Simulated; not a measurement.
Input:

```yaml
crystal:
  periodic: [false, false, false]
  atoms:
    - { symbol: B, position_ang: [-0.007536, -0.00475, 0.074459] }
    - { symbol: "N", position_ang: [0.001823, -0.000465, 1.475331] }
    - { symbol: H, position_ang: [-0.846356, -0.104396, 2.029474] }
    - { symbol: H, position_ang: [0.855877, 0.106667, 2.024782] }
    - { symbol: F, position_ang: [1.152588, 0.137575, -0.597204] }
    - { symbol: H, position_ang: [-1.043798, -0.134631, -0.551842] }
basis:
  gaussian: { orbitals: def2-SVP }
hamiltonian:
  xc: pbe
md:
  timestep: 1.0
  n_steps: 100
  ensemble: nve
  temperature: 700.0
  initial_velocities: maxwell_boltzmann
  seed: 35543
```

Run as:

```bash
$ dft run input.yaml --threads 1 --pin off --max-ram 2048MiB --backend cpu --events-out ev --progress --plain --runs-dir out
```

Hardware: 1 thread of Arm Neoverse V1 (shared host).

Roughly how long does this run take, and how much memory?

96 s, with a peak of 0.09 GiB, for 101 ionic steps.
